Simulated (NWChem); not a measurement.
# CH2F (SMILES [CH2]F): levels of theory compared

We compute a comparison of 6 runs (UHF/STO-3G, UHF/3-21G, U-wB97X/6-31G*, UB3LYP/6-31G*, UCAM-B3LYP/def2-TZVP) of CH2F. 

Program for the calculation: NWChem 7.3.0.

## 1. The system as given

CH2F has 4 atoms, charge 0, and is taken as a doublet. SMILES: `[CH2]F`. The coordinates come from a PBE0-D4/def2-TZVP relaxation.

Bond lengths: C1–F2 1.331 Å, C1–H3 1.082 Å, C1–H4 1.082 Å. Angles: F2–C1–H3 115.1°, F2–C1–H4 115.1°, H3–C1–H4 124.6°.

## 2. Energy and gradient at UHF/STO-3G (run 1)

The input, calc.nw:

```
start calc
memory 2200 mb
charge 0
geometry noautosym nocenter noautoz
  C    -0.030100   -0.057600   -0.131100
  F     0.950000    0.694000    0.364600
  H    -0.946900    0.472300   -0.352500
  H     0.027000   -1.108700    0.119000
end
basis spherical bse
  * library STO-3G
end
scf
  doublet
  uhf
  thresh 1e-08
  maxiter 80
end
task scf gradient
```

Launch:

```
nwchem calc.nw > calc.out
```

Log:

```text
[...]
  functions       =    12
[...]
  wavefunction    = UHF
[...]
         Total SCF energy =   -136.533336932039
      One electron energy =   -254.276842499560
      Two electron energy =     85.457358589956
 Nuclear repulsion energy =     32.286146977565
                       Sz =      0.5000
                 Sz(Sz+1) =      0.7500
                      S^2 =      0.7608
[...]
                         UHF ENERGY GRADIENTS
    atom               coordinates                        gradient
                 x          y          z           x          y          z
   1 C      -0.056881  -0.108848  -0.247743   -0.000223   0.002887   0.009689
   2 F       1.795240   1.311470   0.688994   -0.018904  -0.014453  -0.009414
   3 H      -1.789382   0.892518  -0.666128    0.010241   0.004739   0.000178
   4 H       0.051023  -2.095139   0.224877    0.008885   0.006828  -0.000452
[...]
```

Wall time 0.83 s (1 thread of Intel Xeon Platinum 8488C (Sapphire Rapids), shared host); peak memory 0.1 GiB.

## 3. Energy and forces at UHF/3-21G (run 2)

The input, ch2f.nw:

```
start ch2f
title "CH2F hf"
memory stack 880 mb heap 220 mb global 1100 mb

geometry noautosym nocenter noautoz
C       -0.030100      -0.057600      -0.131100
F        0.950000       0.694000       0.364600
H       -0.946900       0.472300      -0.352500
H        0.027000      -1.108700       0.119000
end

basis spherical bse
* library 3-21G
end

scf
doublet
uhf
thresh 1e-08
maxiter 80
noprint "final vectors analysis"
end

task scf gradient
```

Launch:

```
nwchem ch2f.nw > ch2f.out
```

Log:

```text
[...]
  functions       =    22
[...]
  wavefunction    = UHF
[...]
         Total SCF energy =   -137.651085750885
      One electron energy =   -254.499431092319
      Two electron energy =     84.562198363869
 Nuclear repulsion energy =     32.286146977565
                       Sz =      0.5000
                 Sz(Sz+1) =      0.7500
                      S^2 =      0.7601
[...]
                         UHF ENERGY GRADIENTS
    atom               coordinates                        gradient
                 x          y          z           x          y          z
   1 C      -0.056881  -0.108848  -0.247743    0.027878   0.020874   0.012067
   2 F       1.795240   1.311470   0.688994   -0.026273  -0.020045  -0.012939
   3 H      -1.789382   0.892518  -0.666128   -0.006113   0.008248  -0.002145
   4 H       0.051023  -2.095139   0.224877    0.004509  -0.009077   0.003017
[...]
```

Wall time 1.1 s (1 thread of Intel Xeon Platinum 8488C (Sapphire Rapids), shared host); peak memory 0.099 GiB.

Runs 3 to 5 aren't shown in full; the table further down has their settings and results.

## 4. Energy and gradient at UCAM-B3LYP/def2-TZVP (run 6)

The input, ch2f.xyz:

```xyz
4
CH2F
C     -0.030100    -0.057600    -0.131100
F      0.950000     0.694000     0.364600
H     -0.946900     0.472300    -0.352500
H      0.027000    -1.108700     0.119000
```

The input, run.py:

```python
from ase.io import read
from ase.calculators.nwchem import NWChem

molecule = read('ch2f.xyz')

calc = NWChem(
    label='ch2f',
    theory='dft',
    memory='2200 mb',
    basis='def2-TZVP',
    basispar='spherical bse',
    dft={'xc': 'xcamb88 1.00 lyp 0.81 vwn_5 0.19 hfexch 1.00', 'cam': '0.33 cam_alpha 0.19 cam_beta 0.46', 'mult': '2', 'grid': 'xfine', 'convergence': 'energy 1e-08', 'direct': None, 'iterations': '100', 'mulliken': None},
)
molecule.calc = calc

forces = molecule.get_forces()
print(f"energy = {molecule.get_potential_energy():.6f} eV")
print("forces (eV/A):")
for s, f in zip(molecule.symbols, forces):
    print(f"{s:2s} {f[0]:10.5f} {f[1]:10.5f} {f[2]:10.5f}")
```

Launch:

```
export ASE_NWCHEM_COMMAND="nwchem PREFIX.nwi > PREFIX.nwo"
python run.py
```

Log:

```text
energy = -3784.765260 eV
forces (eV/A):
C    -0.15540   -0.10999   -0.03065
F     0.08253    0.06268    0.03944
H     0.06268   -0.02103    0.00879
H     0.01013    0.06834   -0.01759
```

The calculator wrote ch2f.nwi:

```
title "ch2f"

permanent_dir ch2f

scratch_dir ch2f

start ch2f

geometry units angstrom nocenter noautosym noautoz
  C  -3.0099999999999998e-02 -5.7599999999999998e-02 -1.3109999999999999e-01
  F  9.4999999999999996e-01 6.9399999999999995e-01 3.6459999999999998e-01
  H  -9.4689999999999996e-01 4.7230000000000000e-01 -3.5249999999999998e-01
  H  2.7000000000000000e-02 -1.1087000000000000e+00 1.1899999999999999e-01
end

memory 2200 mb

basis spherical bse noprint
   * library def2-TZVP
end

dft
  xc xcamb88 1.00 lyp 0.81 vwn_5 0.19 hfexch 1.00
  cam 0.33 cam_alpha 0.19 cam_beta 0.46
  mult 2
  grid xfine
  convergence energy 1e-08
  direct
  iterations 100
  mulliken
end

task dft gradient
```

ch2f.nwo:

```text
Northwest Computational Chemistry Package (NWChem) 7.3.0
             --------------------------------------------------------

           Job information
           ---------------

    nwchem branch   = 7.3.0
    use scalapack   = T
    input           = ch2f.nwi
    prefix          = ch2f.
    data base       = ch2f/ch2f.db
    status          = startup
    nproc           =        1

           Memory information
           ------------------

    heap     =     72089598 doubles =      550.0 Mbytes
    stack    =     72089595 doubles =      550.0 Mbytes
    global   =    144179200 doubles =     1100.0 Mbytes (distinct from heap & stack)
    total    =    288358393 doubles =     2200.0 Mbytes
    verify   = yes
    hardfail = no

[... 110 lines left out ...]
          Convergence on energy requested:  1.00D-08
[... 31 lines left out ...]
          Convergence Information
[... 30 lines left out ...]
 1-e energy   =    -254.311215
[... 55 lines left out ...]
      One electron energy =     -255.453691567504
[... 8 lines left out ...]
                    DFT Final Alpha Molecular Orbital Analysis
[... 1169 lines left out ...]
          Convergence on gradient requested:  5.00D-04
[... 32 lines left out ...]
          total energy or number of iterations.
[... 32 lines left out ...]
                         DFT ENERGY GRADIENTS

    atom               coordinates                        gradient
                 x          y          z           x          y          z
   1 C      -0.056881  -0.108848  -0.247743    0.003022   0.002139   0.000596
   2 F       1.795240   1.311470   0.688994   -0.001605  -0.001219  -0.000767
   3 H      -1.789382   0.892518  -0.666128   -0.001219   0.000409  -0.000171
   4 H       0.051023  -2.095139   0.224877   -0.000197  -0.001329   0.000342

                 ----------------------------------------
                 |  Time  |  1-e(secs)   |  2-e(secs)   |
                 ----------------------------------------
                 |  CPU   |       0.00   |      12.98   |
                 ----------------------------------------
                 |  WALL  |       0.00   |      12.98   |
                 ----------------------------------------

 Task  times  cpu:       54.8s     wall:       54.8s
 Total times  cpu:       54.8s     wall:       54.8s
```

Wall time 56 s (1 thread of Intel Xeon Platinum 8488C (Sapphire Rapids), shared host); peak memory 0.13 GiB.

## 5. The series

| run | level | iteration cap | module | energy (Eh) | dipole moment (D) | HOMO energy (eV) | LUMO energy (eV) | wall time |
| --- | --- | --- | --- | --- | --- | --- | --- | --- |
| 1 | UHF/STO-3G | 80 | scf | -136.533337 | 0.91 | -8.43 | 8.72 | 0.83 s |
| 2 | UHF/3-21G | 80 | scf | -137.651086 | 1.85 | – | – | 1.1 s |
| 3 | U-wB97X/6-31G* (spherical functions) | 100 | dft | -139.025947 | 1.26 | -8.40 | 1.58 | 17 s |
| 4 | UB3LYP/6-31G* (spherical functions) | 100 | dft | -139.062085 | 1.20 | -5.60 | -1.06 | 9.6 s |
| 5 | UB3LYP/6-31G* (Cartesian functions) | 100 | dft | -139.064083 | 1.19 | -5.61 | -1.07 | 11 s |
| 6 | UCAM-B3LYP/def2-TZVP | 100 | dft | -139.087559 | 1.35 | -7.85 | -0.27 | 56 s |

## 6. Outcome

| quantity | value |
| --- | --- |
| run 6: total energy | -139.08756 Eh |
| run 6: dipole moment | 1.35 D |
| run 6: HOMO energy (highest over α and β) | -7.85 eV |
| run 6: LUMO energy (lowest over α and β) | -0.27 eV |
| run 6: ⟨S²⟩ | 0.754 |
| run 6: largest force on an atom | 0.193 eV/Å |

The dipole moment (its size) runs from 0.91 D (UHF/STO-3G) to 1.85 D (UHF/3-21G). Totals of different functionals can't be ranked against each other. In run 1 the basis is minimal, so the values are rough. All runs together took 96 s, the longest 56 s.
